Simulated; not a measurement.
Bulk modulus B0 (GPa) of solids drawn from the class of intermetallic compounds, at two levels: PBE (PAW), and PBE0 (PAW).

```json
[
 {"solid": "antifluorite Mg₂Ge", "PBE": "49.6", "PBE0": "55.1", "shift (%)": "+11.1"},
 {"solid": "antifluorite Mg₂Sn", "PBE": "40.4", "PBE0": "46.1", "shift (%)": "+14.1"},
 {"solid": "CsCl-type PdIn", "PBE": "109", "PBE0": "128", "shift (%)": "+17.4"},
 {"solid": "L1₂ (Cu3Au-type) Ni₃Fe", "PBE": "195", "PBE0": "188", "shift (%)": "-3.6"},
 {"solid": "L1₂ (Cu3Au-type) Ni₃Al", "PBE": "182", "PBE0": "183", "shift (%)": "+0.5"},
 {"solid": "fluorite AuAl₂", "PBE": "105", "PBE0": "117", "shift (%)": "+11.4"},
 {"solid": "L1₂ (Cu3Au-type) Al₃Sc", "PBE": "86.6", "PBE0": "94.6", "shift (%)": "+9.2"},
 {"solid": "fluorite PtAl₂", "PBE": "129", "PBE0": "140", "shift (%)": "+8.5"}
]
```

The shifts run from -3.6 % to +17.4 %, with a median of +10.2 %.

Over all 8 rows PBE0 is the larger in 7.

The program's runs of these crystals have no spin polarisation, but for L1₂ (Cu3Au-type) Ni3Fe, L1₂ (Cu3Au-type) Ni3Al. A magnetic state wasn't tried for CsCl-type PdIn, L1₂ (Cu3Au-type) Al3Sc, fluorite PtAl2 with meta-GGA or hybrid levels, which favour moments.

Density-functional runs with spin start from parallel moments for L1₂ (Cu3Au-type) Ni3Fe, parallel moments for L1₂ (Cu3Au-type) Ni3Al.

Spin–orbit coupling is left out, also for the solids with elements from indium on (antifluorite Mg2Sn, CsCl-type PdIn, fluorite AuAl2, fluorite PtAl2); its size isn't shown.

Each level is taken at its own relaxed cell. Caveats: the gap of the solid is closed in this run (PBE: antifluorite Mg2Sn). The program's density-functional and Hartree–Fock values are scalar-relativistic unless marked +SOC, with PAW data made under PBE.
